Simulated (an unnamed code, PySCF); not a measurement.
Gas-phase reaction (SMILES): CS (CH4S) -> C[S] + H atom; the H-S bond at the site shown breaks (other sites are not compared here).

Each molecule is optimised on its own at B3LYP-D3(BJ)/def2-TZVP (unnamed code). Cores are frozen in the correlated levels unless marked. UHF or UKS for open shells. Spin-orbit coupling is left out. Non-relativistic. CBS(X,Y): correlation extrapolated as X^-3; Hartree-Fock from the larger set. [CCSD(T)-MP2]/basis is that difference in the basis named. Thermal terms are rigid-rotor harmonic-oscillator values from B3LYP-D3(BJ) frequencies (PySCF) at 298.15 K and 1 atm. 1 Eh = 627.5095 kcal/mol. Atoms have translation alone. Electronic entropy comes from spin alone.

```tsv
species	E, RI-MP2/CBS(aug-cc-pV(T+d)Z,aug-cc-pV(Q+d)Z)+[CCSD(T)-MP2]/aug-cc-pV(T+d)Z (unnamed code) (Eh)	E, PBE-D3(BJ)/def2-TZVPD (unnamed code + dftd3) (Eh)	H - E (Eh)	G - E (Eh)
CS (CH4S)	-438.22550	-438.49820	0.05042	0.02163
C[S]	-437.57767	-437.85635	0.03955	0.01114
H atom	-0.49995	-0.49962	0.00236	-0.01065
```

### Question
Work out ΔE and ΔH, ΔG, ΔS and the equilibrium constant at 298.15 K at the first level, then ΔH at the second.

### Answer

1. ΔE = [(-437.57767) + (-0.49995)] - [(-438.22550)] = 0.14788 Eh = 92.8 kcal/mol at RI-MP2/CBS(aug-cc-pV(T+d)Z,aug-cc-pV(Q+d)Z)+[CCSD(T)-MP2]/aug-cc-pV(T+d)Z.
2. The terms H - E add up to -0.00851 Eh, so ΔH = (0.14788 + (-0.00851))×627.5095 = 87.5 kcal/mol.
3. The terms G - E add up to -0.02114 Eh, so ΔG = 79.5 kcal/mol, and ΔS = (-0.00851 - (-0.02114))×627509.5/298.15 = 26.6 cal/(mol K).
4. log10 K = -ΔG/(RT ln 10) = -58.3, with RT ln 10 = 1.3642 kcal/mol.
5. With ΔH and ΔS taken as constant, ΔG changes sign near ΔH/ΔS = 3290 K, a rough figure that leaves out heat capacities.
6. At PBE-D3(BJ)/def2-TZVPD the same steps give ΔE = 89.3 and ΔH = 83.9 kcal/mol, a shift of -3.6 from the first level.
7. Tabulated enthalpies of formation (CS (CH4S) -5.5 kcal/mol, G2/97 table; C[S] 29.8 kcal/mol, G2/97 table; H atom 52.1 kcal/mol, ATcT 1.112) give ΔH = 87.4, so the errors are +0.1 and -3.5 kcal/mol; the tables hold anharmonic motion, scalar relativity, spin-orbit effects, which both levels lack, and core correlation, which the frozen-core level lacks. G2/97 and CRC values are older and not checked against later work.
